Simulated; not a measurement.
Chalcopyrite CdSnP₂ was calculated with LDA (plane waves, PAW).

Settings: plane-wave cutoff 520 eV, 8×8×8 k mesh, Fermi–Dirac smearing 0.01 eV, scalar-relativistic PAW data made under PBE.

Computed points:

```json
[
 {"V (Å³/atom)": "23.398", "E − E_lowest (meV/atom)": "9.17", "P (GPa)": "3.13"},
 {"V (Å³/atom)": "23.885", "E − E_lowest (meV/atom)": "2.20", "P (GPa)": "1.48"},
 {"V (Å³/atom)": "24.373", "E − E_lowest (meV/atom)": "0.00", "P (GPa)": "0.00"},
 {"V (Å³/atom)": "24.860", "E − E_lowest (meV/atom)": "2.05", "P (GPa)": "-1.32"},
 {"V (Å³/atom)": "25.348", "E − E_lowest (meV/atom)": "7.90", "P (GPa)": "-2.50"}
]
```

### Question
Estimate the bulk modulus from the pressures at 23.885 and 24.860 Å³/atom, and compare it with a fit to all energies.

### Answer
B = −V dP/dV. Between V = 23.885 and 24.860 Å³/atom, dP/dV = (-1.32 − (1.48))/(24.860 − 23.885) = -2.87 GPa per Å³/atom; at the midpoint 24.373 Å³/atom this gives B ≈ 70.0 GPa. The third-order Birch–Murnaghan fit gives V0 = 24.372 Å³/atom, B0 = 69.8 GPa, B′ = 4.7, which lies within 1 % of that estimate.

Shape and atoms are relaxed at each volume.

Note: the relaxation could not lower the start's symmetry, so the cell can be a saddle point above a distorted one; the bulk modulus comes from volumes at which shape and atoms were relaxed.

Spin–orbit coupling is not included.

The computed numbers hold no vibrational or temperature effects.
